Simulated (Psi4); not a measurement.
# C3H5F (allyl fluoride): CAM-B3LYP/def2-SVP

What is the vertical singlet–triplet gap of C3H5F (allyl fluoride) at CAM-B3LYP/def2-SVP? 

The calculation is run with Psi4 1.11.

2 further runs of the same task are left out: 2 set aside as unsound or not needed.

## 1. Starting point

C3H5F: 9 atoms, total charge 0, spin state singlet. SMILES: `C=CCF`. The coordinates come from a PBE0-D4/def2-TZVP relaxation. This is one conformer, not always the lowest.

Bond lengths: C1–C2 1.324 Å, C2–C3 1.486 Å, C3–F4 1.387 Å, C1–H5 1.084 Å, C1–H6 1.086 Å, C2–H7 1.087 Å, C3–H8 1.096 Å, C3–H9 1.094 Å. Some angles: C1–C2–C3 123.6°, C2–C3–F4 110.3°, C1–C2–H7 120.6°, C3–C2–H7 115.9°, C2–C1–H5 121.7°, C2–C1–H6 121.3°, C2–C3–H8 111.1°, C2–C3–H9 111.2°, F4–C3–H8 106.9°, F4–C3–H9 108.2°.

## 2. The energy at CAM-B3LYP/def2-SVP

The input, calc.dat:

```
memory 1600 MB

molecule mol {
  0 1
  C     -0.578000     1.122500    -0.608000
  C      0.352500     0.215400    -0.353400
  C      0.200500    -0.852800     0.668500
  F      0.430500    -2.098200     0.102300
  H     -0.422500     1.909200    -1.336700
  H     -1.531700     1.114000    -0.089100
  H      1.299800     0.230700    -0.886500
  H      0.929800    -0.730800     1.477200
  H     -0.806800    -0.852300     1.094700
  symmetry c1
  no_reorient
  no_com
}

set {
  basis def2-SVP
  puream true
  e_convergence 1e-09
  d_convergence 1e-08
  scf_type pk
  dft_radial_points 99
  dft_spherical_points 590
}

result, w = energy('cam-b3lyp', return_wfn=True)
oeprop(w, 'LOWDIN_CHARGES', 'MULLIKEN_CHARGES', 'WIBERG_LOWDIN_INDICES', title='CAM-B3LYP')
```

The run is started by

```
$ psi4 -n 1 calc.dat calc.out
```

calc.out:

```text
[...]
  Running in c1 symmetry.
[...]
  Nuclear repulsion =  114.580608246719862
[...]
  Multiplicity = 1
[...]
  Nalpha       = 16
  Nbeta        = 16
[...]
    Number of basis functions: 81
[...]
   @RKS iter   1:  -216.72834331420751   -4.72608e-01   6.34209e-03 ADIIS/DIIS
[...]
   @RKS iter  11:  -216.87375769244596   -2.15152e-11   9.29754e-09 DIIS
[...]
    Orbital Energies [Eh]
    ---------------------
    Doubly Occupied:
       1A    -24.729255     2A    -10.333565     3A    -10.270696
       4A    -10.269160     5A     -1.239000     6A     -0.874698
       7A     -0.758700     8A     -0.646211     9A     -0.574976
      10A     -0.556213    11A     -0.541243    12A     -0.500514
      13A     -0.454610    14A     -0.406567    15A     -0.399531
      16A     -0.341844
[...]
  @RKS Final Energy:  -216.87375769244596
   => Energetics <=
    Nuclear Repulsion Energy =            114.5806082467198621
    One-Electron Energy =                -522.9313352962187764
    Two-Electron Energy =                 212.2385467944270943
    DFT Exchange-Correlation Energy =     -20.7615774373741360
    Empirical Dispersion Energy =           0.0000000000000000
    VV10 Nonlocal Energy =                  0.0000000000000000
    Total Energy =                       -216.8737576924459631
[...]
 Multipole Moments:
 ------------------------------------------------------------------------------------
     Multipole            Electronic (a.u.)      Nuclear  (a.u.)        Total (a.u.)
 ------------------------------------------------------------------------------------
 L = 1.  Multiply by 2.5417464519 to convert [e a0] to [Debye]
 Dipole X            :         -6.1317452            6.0340845           -0.0976607
 Dipole Y            :         27.6939299          -27.0276189            0.6663110
 Dipole Z            :          1.3343779           -1.0905609            0.2438169
 Magnitude           :                                                    0.7162085
[...]
  Mulliken Charges: (a.u.)
   Center  Symbol    Alpha    Beta     Spin     Total
       1     C     3.01284  3.01284  0.00000 -0.02568
       2     C     3.05963  3.05963  0.00000 -0.11925
       3     C     2.83209  2.83209  0.00000  0.33582
       4     F     4.64229  4.64229  0.00000 -0.28458
       5     H     0.48378  0.48378  0.00000  0.03244
       6     H     0.48840  0.48840  0.00000  0.02320
       7     H     0.48990  0.48990  0.00000  0.02021
       8     H     0.49222  0.49222  0.00000  0.01556
       9     H     0.49886  0.49886  0.00000  0.00228
   Total alpha = 16.00000, Total beta = 16.00000, Total charge = -0.00000
[...]
```

It took 15 s on 1 thread of AMD EPYC 9R14 (Zen 4), shared host; peak memory 0.87 GiB.

## 3. The triplet: energy and forces at UCAM-B3LYP/def2-SVP

The input, calc.inp:

```
memory 1.6 GB

molecule {
  0 3
  C     -1.09226170     2.12121757    -1.14895348
  C      0.66612846     0.40704701    -0.66782921
  C      0.37889009    -1.61155844     1.26328191
  F      0.81352710    -3.96502335     0.19331898
  H     -0.79840929     3.60786512    -2.52599691
  H     -2.89449351     2.10515490    -0.16837460
  H      2.45626602     0.43595982    -1.67524221
  H      1.75706735    -1.38101185     2.79150343
  H     -1.52463104    -1.61061358     2.06868319
  units bohr
  symmetry c1
}

set {
  basis def2-SVP
  reference uks
  puream true
  e_convergence 1e-09
  d_convergence 1e-08
  scf_type pk
  dft_radial_points 99
  dft_spherical_points 590
  maxiter 200
}

e, wfn = gradient('cam-b3lyp', return_wfn=True)
oeprop(wfn, 'QUADRUPOLE', 'MAYER_INDICES', 'LOWDIN_CHARGES', title='CAM-B3LYP')
print_variables()
```

The run is started by

```
$ psi4 -n 1 calc.inp calc.out
```

calc.out:

```text
[...]
  Running in c1 symmetry.
[...]
  Nuclear repulsion =  114.580608380919870
[...]
  Multiplicity = 3
[...]
  Nalpha       = 17
  Nbeta        = 15
[...]
    Number of basis functions: 81
[...]
   @UKS iter   1:  -216.38023835211297   -1.24503e-01   8.23810e-03 DIIS/ADIIS
[...]
   @UKS iter  16:  -216.70992066695564   -8.72546e-12   5.50149e-09 DIIS
[...]
   @S^2 Observed:                2.006305686E+00
[...]
    Orbital Energies [Eh]
    ---------------------
    Alpha Occupied:
       1A    -24.725711     2A    -10.331981     3A    -10.269288
       4A    -10.268510     5A     -1.237204     6A     -0.903683
       7A     -0.769227     8A     -0.656627     9A     -0.580563
      10A     -0.560644    11A     -0.545997    12A     -0.508364
      13A     -0.457457    14A     -0.427197    15A     -0.400529
      16A     -0.394948    17A     -0.178820
    Alpha Virtual:
      18A      0.117283    19A      0.126148    20A      0.144221
      21A      0.183454    22A      0.192193    23A      0.212132
      24A      0.307565    25A      0.390673    26A      0.439395
[...]
  @UKS Final Energy:  -216.70992066695564
   => Energetics <=
    Nuclear Repulsion Energy =            114.5806083809198697
    One-Electron Energy =                -522.7201981406063851
    Two-Electron Energy =                 212.2343232791012042
    DFT Exchange-Correlation Energy =     -20.8046541863703638
    Empirical Dispersion Energy =           0.0000000000000000
    VV10 Nonlocal Energy =                  0.0000000000000000
    Total Energy =                       -216.7099206669556395
[...]
  -Total Gradient:
     Atom            X                  Y                   Z
    ------   -----------------  -----------------  -----------------
       1        0.143161494613    -0.141928384243     0.039018693210
       2       -0.141224203530     0.145301556522    -0.047909505091
       3       -0.004692186476    -0.003601439646     0.017097417679
       4       -0.001183521591     0.003313706689    -0.001590353346
       5        0.001481667881    -0.004300099772     0.002724098787
       6        0.005067700524    -0.001308985624    -0.000234923555
       7       -0.003980060590     0.002841291909     0.001901161434
       8       -0.004352979906     0.000515285703    -0.007668222794
       9        0.005722150958    -0.000833700189    -0.003332536974
[...]
 Multipole Moments:
 ------------------------------------------------------------------------------------
     Multipole            Electronic (a.u.)      Nuclear  (a.u.)        Total (a.u.)
 ------------------------------------------------------------------------------------
 L = 1.  Multiply by 2.5417464519 to convert [e a0] to [Debye]
 Dipole X            :          1.2788397           -1.3622171           -0.0833774
 Dipole Y            :         -4.8803432            5.5635043            0.6831612
 Dipole Z            :          0.0044092            0.2285317            0.2329410
 Magnitude           :                                                    0.7265827
 L = 2.  Multiply by 1.3450342976 to convert [e a0^2] to [Debye ang]
 Quadrupole XX       :        -53.3600546           36.0191087          -17.3409459
 Quadrupole XY       :         48.5217889          -47.9835653            0.5382237
[...]
```

Run time: 38 s. Hardware: 1 thread of AMD EPYC 9R14 (Zen 4), shared host; peak memory 0.87 GiB.

## 4. Summary of results

Level: CAM-B3LYP/def2-SVP.

| quantity | value |
| --- | --- |
| singlet: total energy | -216.87376 Eh |
| singlet: dipole moment | 1.82 D |
| singlet: HOMO energy | -9.30 eV |
| singlet: LUMO energy | 1.25 eV |
| singlet: HOMO–LUMO gap | 10.55 eV |
| triplet: total energy | -216.70992 Eh |
| triplet: dipole moment | 1.85 D |
| triplet: HOMO energy (highest over α and β) | -4.87 eV |
| triplet: LUMO energy (lowest over α and β) | -3.17 eV |
| triplet: ⟨S²⟩ | 2.006 |
| triplet: largest force on an atom | 10.707 eV/Å |
| vertical energy of the triplet above the singlet | 4.458 eV |

**Reading.** At this shape the triplet lies 4.46 eV (430 kJ/mol) above the singlet. Mulliken charges (singlet) run from -0.28 on F4 to +0.34 on C3.
